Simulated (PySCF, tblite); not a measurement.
Isomers of C3H4NO (doublet state), one GFN2-xTB conformer each. Single-point energies are computed at B3LYP/pcH-1 (PySCF, gas phase, no added dispersion term), electronic only. GFN2-xTB treats the open shell by occupation alone, and not every SCF solution was tested for stability.

```json
{"SMILES": "C=[C]C(N)=O", "GFN2-xTB relative energy (kJ/mol)": "44.8"}
{"SMILES": "[H]/N=C\\[C@H]1[CH]O1", "GFN2-xTB relative energy (kJ/mol)": "145.1"}
{"SMILES": "[H]/N=C\\[C]1CO1", "GFN2-xTB relative energy (kJ/mol)": "73.4"}
{"SMILES": "[CH2]/N=C/C=O", "GFN2-xTB relative energy (kJ/mol)": "0.0"}
{"SMILES": "C=[C]NC=O", "GFN2-xTB relative energy (kJ/mol)": "52.4"}
```

Conformers: `[CH2:1]=[C:2][C:3]([NH2:4])=[O:5]` (doublet state) with C2–C3–N4–H -16° and -172°; `[H]/[N:1]=[CH:2]\[C@H:3]1[CH:4][O:5]1` (doublet state) with N1–C2–C3–C4 136°; `[H]/[N:1]=[CH:2]\[C:3]1[CH2:4][O:5]1` (doublet state) with N1–C2–C3–C4 0°; `[CH2:1]/[N:2]=[CH:3]/[CH:4]=[O:5]` (doublet state) with H–C1–N2–C3 -17° and 166°, N2–C3–C4–O5 179°; `[CH2:1]=[C:2][NH:3][CH:4]=[O:5]` (doublet state) with C1–C2–N3–C4 -53°, C2–N3–C4–O5 8°.

**Question.** What does B3LYP/pcH-1 give for the same structures?

**Answer.** 
```
              SMILES  B3LYP/pcH-1 E (Eh)  B3LYP/pcH-1 (kJ/mol)  GFN2-xTB (kJ/mol)  point group
       [CH2]/N=C/C=O          -246.63755                   0.0                0.0           C1
         C=[C]C(N)=O          -246.63489                   7.0               44.8      near Cs
           C=[C]NC=O          -246.62515                  32.6               52.4           C1
     [H]/N=C\[C]1CO1          -246.59010                 124.6               73.4           Cs
[H]/N=C\[C@H]1[CH]O1          -246.57413                 166.5              145.1           C1
```

Both levels put the same isomer lowest; measured from each level's own lowest isomer, the values differ by up to 51.2 kJ/mol ([H]/N=C\[C]1CO1: 73.4 against 124.6). As drawn, the highest has a three-membered ring and an N–H bond, which the lowest lacks. Neighbours under 21 kJ/mol apart ([CH2]/N=C/C=O and C=[C]C(N)=O) can change places with a better method, another conformer or zero-point energy.

**Question.** What happens when harmonic zero-point energies from GFN2-xTB frequencies are added?

**Answer.** 
| SMILES | ZPE (kJ/mol) | electronic (kJ/mol) | with ZPE (kJ/mol) |
| --- | --- | --- | --- |
| [CH2]/N=C/C=O | 163.2 | 0.0 | 0.0 |
| C=[C]C(N)=O | 161.7 | 7.0 | 5.6 |
| C=[C]NC=O | 164.0 | 32.6 | 33.3 |
| [H]/N=C\[C]1CO1 | 169.5 | 124.6 | 130.9 |
| [H]/N=C\[C@H]1[CH]O1 | 168.5 | 166.5 | 171.8 |

The zero-point energies span 7.8 kJ/mol. The order is unchanged.

Wall-clock times with 9 atoms in the input: PySCF (5 runs), 13 to 18 s each. They ran on one thread of Arm Neoverse V1 or Arm Neoverse V2. Each time covers all that its run computed. The hosts were shared with other jobs.
